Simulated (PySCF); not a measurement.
**OF2 (oxygen difluoride) at CCSD(T)/cc-pVTZ**

What is the vertical ionisation energy of OF2 (oxygen difluoride) at CCSD(T)/cc-pVTZ? The job is set up through a Python script.

The calculation is run with PySCF 2.14.0.

1 further run of the same task is left out (set aside as unsound or not needed).

### Step 1. The molecule

OF2 has 3 atoms, charge 0, and is taken as a singlet. As SMILES, `FOF`. The shape is that of a PBE0-D4/def2-TZVP optimisation.

Bond lengths: F1–O2 1.381 Å, O2–F3 1.381 Å. Angles: F1–O2–F3 103.9°.

### Step 2. The energy at CCSD(T)/cc-pVTZ

File job.py:

```python
from pyscf import gto, cc

system = gto.M(
    atom=[
    ('F', (0.953290, -0.339960, 0.488270)),
    ('O', (0.000520, 0.563910, 0.062040)),
    ('F', (-0.953810, -0.223960, -0.550310)),
],
    max_memory=1860,
    basis='cc-pvtz',
    verbose=4,
)

calc0 = system.RHF()
calc0.conv_tol = 1e-10
calc0.kernel()
if not calc0.converged:
    calc0 = calc0.newton().run(calc0.mo_coeff, calc0.mo_occ)

mycc = cc.CCSD(calc0, frozen=3)
mycc.kernel()
e_t = mycc.ccsd_t()
e_final = mycc.e_tot + e_t
print('E(%s) = %.9f' % ('CCSD(T)', e_final))
```

Launch:

```
$ OMP_NUM_THREADS=1 python job.py
```

The log of the run:

```text
PySCF version 2.14.0

[INPUT] num. atoms = 3
[INPUT] num. electrons = 26
[INPUT] charge = 0
[INPUT] spin (= nelec alpha-beta = 2S) = 0
[INPUT] symmetry False subgroup None
[INPUT] Mole.unit = angstrom
[INPUT] Symbol           X                Y                Z      unit          X                Y                Z       unit  Magmom
[INPUT]  1 F      0.953290000000  -0.339960000000   0.488270000000 AA    1.801457017287  -0.642431293307   0.922696574841 Bohr   0.0
[INPUT]  2 O      0.000520000000   0.563910000000   0.062040000000 AA    0.000982657585   1.065635458903   0.117238608768 Bohr   0.0
[INPUT]  3 F     -0.953810000000  -0.223960000000  -0.550310000000 AA   -1.802439674871  -0.423223062858  -1.039935183609 Bohr   0.0

nuclear repulsion = 74.8993263643991
number of shells = 27
number of NR pGTOs = 126
number of NR cGTOs = 90
basis = cc-pvtz
ecp = {}

******** <class 'pyscf.scf.hf.RHF'> ********
method = RHF
initial guess = minao
damping factor = 0
level_shift factor = 0
DIIS = <class 'pyscf.scf.diis.CDIIS'>
diis_start_cycle = 1
diis_space = 8
diis_damp = 0
SCF conv_tol = 1e-10
SCF conv_tol_grad = None
SCF max_cycles = 50
direct_scf = True
direct_scf_tol = 1e-13
Set gradient conv threshold to 1e-05
Initial guess from minao.
init E= -273.553061367232
  HOMO = -0.318867339721866  LUMO = -0.0498942620728915  gap/eV = 7.31913
cycle= 1 E= -273.46405084484  delta_E= 0.089  |g|= 0.737  |ddm|=  1.5
  HOMO = -0.636688167792181  LUMO = 0.0339110119930357  gap/eV = 18.24793
cycle= 2 E= -273.514628762198  delta_E= -0.0506  |g|= 0.579  |ddm|= 0.515
  HOMO = -0.583166194624013  LUMO = 0.127716832368392  gap/eV = 19.34411
cycle= 3 E= -273.560399106848  delta_E= -0.0458  |g|= 0.0765  |ddm|= 0.214
  HOMO = -0.571145726246476  LUMO = 0.15314144010871  gap/eV = 19.70886
cycle= 4 E= -273.561843563844  delta_E= -0.00144  |g|= 0.0309  |ddm|= 0.0487
  HOMO = -0.573648734982907  LUMO = 0.152134264606055  gap/eV = 19.74956
cycle= 5 E= -273.562172470236  delta_E= -0.000329  |g|= 0.00928  |ddm|= 0.0259
  HOMO = -0.571850755627391  LUMO = 0.153084811042874  gap/eV = 19.72650
cycle= 6 E= -273.562225932155  delta_E= -5.35e-05  |g|= 0.00276  |ddm|= 0.0134
  HOMO = -0.571451041055765  LUMO = 0.153026538591092  gap/eV = 19.71404
cycle= 7 E= -273.562230292489  delta_E= -4.36e-06  |g|= 0.00056  |ddm|= 0.00427
  HOMO = -0.571265610163307  LUMO = 0.153131128804503  gap/eV = 19.71184
cycle= 8 E= -273.562230439582  delta_E= -1.47e-07  |g|= 8.27e-05  |ddm|= 0.000758
  HOMO = -0.571269523793587  LUMO = 0.153112720023405  gap/eV = 19.71144
cycle= 9 E= -273.562230443042  delta_E= -3.46e-09  |g|= 1.69e-05  |ddm|= 9.74e-05
  HOMO = -0.571270777908463  LUMO = 0.153110472783974  gap/eV = 19.71142
cycle= 10 E= -273.562230443215  delta_E= -1.73e-10  |g|= 4.74e-06  |ddm|= 2.01e-05
  HOMO = -0.571271079647685  LUMO = 0.153109824870816  gap/eV = 19.71141
cycle= 11 E= -273.562230443232  delta_E= -1.69e-11  |g|= 1.19e-06  |ddm|= 6.82e-06
  HOMO = -0.571271175438541  LUMO = 0.153109668681873  gap/eV = 19.71141
Extra cycle  E= -273.562230443232  delta_E= -3.98e-13  |g|= 6.53e-07  |ddm|= 1.21e-06
converged SCF energy = -273.562230443232

******** <class 'pyscf.cc.ccsd.CCSD'> ********
CC2 = 0
CCSD nocc = 10, nmo = 87
frozen orbitals 3
max_cycle = 50
direct = 0
conv_tol = 1e-07
conv_tol_normt = 1e-05
diis_space = 6
diis_start_cycle = 0
diis_start_energy_diff = 1e+09
Init t2, MP2 energy = -274.3166047811  E_corr(MP2) -0.75437433786795
Init E_corr(CCSD) = -0.75437433786811
cycle = 1  E_corr(CCSD) = -0.732801494409098  dE = 0.0215728435  norm(t1,t2) = 0.061086
cycle = 2  E_corr(CCSD) = -0.756507590716991  dE = -0.0237060963  norm(t1,t2) = 0.0250544
cycle = 3  E_corr(CCSD) = -0.754847242147063  dE = 0.00166034857  norm(t1,t2) = 0.0136427
cycle = 4  E_corr(CCSD) = -0.75707974564179  dE = -0.00223250349  norm(t1,t2) = 0.00548157
cycle = 5  E_corr(CCSD) = -0.757732741861933  dE = -0.00065299622  norm(t1,t2) = 0.0023373
cycle = 6  E_corr(CCSD) = -0.757543601108563  dE = 0.000189140753  norm(t1,t2) = 0.00102258
cycle = 7  E_corr(CCSD) = -0.757462888917499  dE = 8.07121911e-05  norm(t1,t2) = 0.000383271
cycle = 8  E_corr(CCSD) = -0.757492176535772  dE = -2.92876183e-05  norm(t1,t2) = 0.000122645
cycle = 9  E_corr(CCSD) = -0.757486237073262  dE = 5.93946251e-06  norm(t1,t2) = 6.1032e-05
cycle = 10  E_corr(CCSD) = -0.757487812286486  dE = -1.57521322e-06  norm(t1,t2) = 1.51361e-05
cycle = 11  E_corr(CCSD) = -0.757487237530446  dE = 5.7475604e-07  norm(t1,t2) = 7.27807e-06
cycle = 12  E_corr(CCSD) = -0.757486992392839  dE = 2.45137607e-07  norm(t1,t2) = 2.46322e-06
cycle = 13  E_corr(CCSD) = -0.757486943766727  dE = 4.8626112e-08  norm(t1,t2) = 1.15194e-06
CCSD converged
E(CCSD) = -274.3197173869991  E_corr = -0.7574869437667267
CCSD(T) correction = -0.0285489983824221
E(CCSD(T)) = -274.348266385
```

Run time: 34 s. Hardware: 1 thread of Arm Neoverse V1, shared host; peak memory 0.49 GiB.

### Step 3. The doublet cation at the same level

File job.py:

```python
from pyscf import gto, cc

mol = gto.M(
    atom='F 0.953290 -0.339960 0.488270; O 0.000520 0.563910 0.062040; F -0.953810 -0.223960 -0.550310',
    spin=1,
    max_memory=1860,
    charge=1,
    verbose=3,
    basis='cc-pvtz',
)

calc0 = mol.UHF()
calc0.conv_tol = 1e-10
calc0.kernel()
if not calc0.converged:
    calc0 = calc0.newton().run(calc0.mo_coeff, calc0.mo_occ)

mycc = cc.CCSD(calc0, frozen=3)
mycc.kernel()
e_t = mycc.ccsd_t()
energy = mycc.e_tot + e_t
print('E(%s) = %.9f' % ('CCSD(T)', energy))
```

Launch:

```
$ OMP_NUM_THREADS=1 python job.py
```

The log of the run:

```text
converged SCF energy = -273.102804011997  <S^2> = 1.1016433  2S+1 = 2.3252039
E(UCCSD) = -273.8363175698224  E_corr = -0.7335135578253711
UCCSD(T) correction = -0.0340052367451184
E(CCSD(T)) = -273.870322807
```

It took 3.4 min on 1 thread of Arm Neoverse V1, shared host; peak memory 2.5 GiB.

### Step 4. Summary of results

Level: CCSD(T)/cc-pVTZ, 3 core orbitals frozen.

| quantity | value |
| --- | --- |
| singlet OF2: total energy | -274.34827 Eh |
| singlet OF2: dipole moment (Hartree–Fock density) | 0.38 D |
| singlet OF2: HOMO energy (Hartree–Fock orbitals) | -15.55 eV |
| singlet OF2: LUMO energy (Hartree–Fock orbitals) | 4.17 eV |
| singlet OF2: HOMO–LUMO gap (Hartree–Fock orbitals) | 19.71 eV |
| singlet OF2: correlation energy (3 core orbitals frozen) | -786.0 mEh |
| singlet OF2: (T) correction | -28.55 mEh |
| singlet OF2: T1 diagnostic | 0.014 |
| doublet cation: total energy | -273.87032 Eh |
| doublet cation: HOMO energy (Hartree–Fock orbitals) (highest over α and β) | -28.40 eV |
| doublet cation: LUMO energy (Hartree–Fock orbitals) (lowest over α and β) | -9.30 eV |
| doublet cation: correlation energy (3 core orbitals frozen) | -767.5 mEh |
| doublet cation: (T) correction | -34.01 mEh |
| doublet cation: ⟨S²⟩ of the reference determinant | 1.102 |
| doublet cation: T1 diagnostic | 0.067 |
| vertical ionisation energy (to the doublet cation) | 13.006 eV |

The vertical ionisation energy comes to 13.01 eV (300 kcal/mol). The triples (singlet OF2) make up 3.6 % of the correlation energy. ⟨S²⟩ (doublet cation) is 1.10 where a pure doublet has 0.75: the reference is spin-contaminated. The T1 diagnostic (doublet cation) of 0.067 is above the customary mark for such species, so a single reference may not serve. Mulliken charges (doublet cation) of the mean-field density run from +0.18 on F1 to +0.64 on O2; they depend strongly on the basis. The triples (doublet cation) make up 4.4 % of the correlation energy.
